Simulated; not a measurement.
The first iterations of a band of BH4NO + H2 (9 atoms, charge 0, multiplicity 1).

These are results of an electronic-structure code, RKS BLYP-D4/def2-SVP, not measurements.

| Property | Result |
| --- | --- |
| movable images | 7 |
| climbing image | yes |
| spring | 5.0 eV/Å² |
| optimiser | quadratic models (default) |
| start path | through a guess of the saddle point |
| force threshold | 0.03 eV/Å |
| iteration limit | 60 |
| end points | relaxed |

First end point:

```xyz
9
Properties=species:S:1:pos:R:3
B -0.011 -0.536 -0.322
O -0.212 0.187 0.842
H -1.101 0.049 1.211
N 1.234 -0.444 -0.976
H 2.001 0.135 -0.627
H 1.446 -0.946 -1.835
H -0.886 -1.245 -0.789
H 0.357 2.854 2.566
H 0.298 2.227 2.126
```

Last end point:

```xyz
9
Properties=species:S:1:pos:R:3
B 0.152 0.520 -0.471
O -0.144 0.142 2.333
H -1.006 -0.106 1.944
N 1.306 -0.138 -0.899
H 1.311 -1.106 -1.224
H 2.239 0.274 -0.849
H -0.923 -0.040 -0.559
H 0.234 1.674 -0.095
H -0.042 1.062 2.016
```

| iteration | highest image above the first end (eV) | largest band force component (eV/Å) |
| --- | --- | --- |
| 1 | 19.013 | 76.789 |
| 2 | 4.118 | 13.090 |
| 3 | 2.878 | 7.725 |
| 4 | 2.664 | 2.689 |
| 5 | 2.946 | 2.268 |
| 6 | 2.778 | 1.886 |
| 7 | 2.480 | 1.804 |
| 8 | 2.377 | 1.076 |
| 9 | 2.349 | 0.452 |
| 10 | 2.314 | 0.403 |
| 11 | 2.300 | 0.346 |
| 12 | 2.289 | 0.297 |

Task: Does the band converge within its limit, and where does its top end?

Result: The forces met the threshold. It ended after 37 iterations with the highest image 2.273 eV above the first end. The profile has 2 maxima (images 5, 7) with wells between them (image 6): this band takes more than one step, which may be the mechanism or a detour left from its start path. Neighbouring images differ by up to 1.9 eV, so the band resolves the path poorly. A vibrational analysis at the climbing image gives one clearly imaginary mode, 1303i cm⁻¹: a first-order saddle point. The orbitals stay closed-shell, which can raise the energy where a bond breaks towards radicals; this wasn't checked here.

The run took 2.5 min on 1 thread of AMD EPYC 9R45 96-Core Processor (Zen 5), with other jobs on the host, peak memory 0.14 GiB.
